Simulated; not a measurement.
in.yaml

```yaml
crystal:
  periodic: [false, false, false]
  atoms:
    - {symbol: W, position_ang: [0.000000, 0.000000, 0.000000]}
    - {symbol: F, position_ang: [0.000000, 0.000000, 1.827922]}
basis:
  gaussian: {orbitals: def2-SVP}
total_charge: 1
correlation: {method: sc_nevpt2, electrons: outside_noble_gas, active_space: {window: {electrons: 4, orbitals: 4}}}
magnetization: {spin_polarized: true, initial_magnetization: 2}
```

```sh
$ dft run in.yaml --threads 1 --pin off --events-out ev --progress --plain --max-ram 2393MiB
```

Task: One thing in this input was set wrong on purpose, beside settings that are merely unusual. What is the gravest fault, and what does the program do?

Result: Active space on unrestricted orbitals. How the run ends: refused.
```
Error: invalid value for `correlation.active_space`: it starts from restricted Hartree–Fock orbitals; set hamiltonian.xc: hf without magnetization.spin_polarized
```

Cost: the calculation behind this (2 atoms in its input) lasted 0.03 s of wall time on one thread of Arm Neoverse V2. The host was shared with other jobs. The program was a development build.
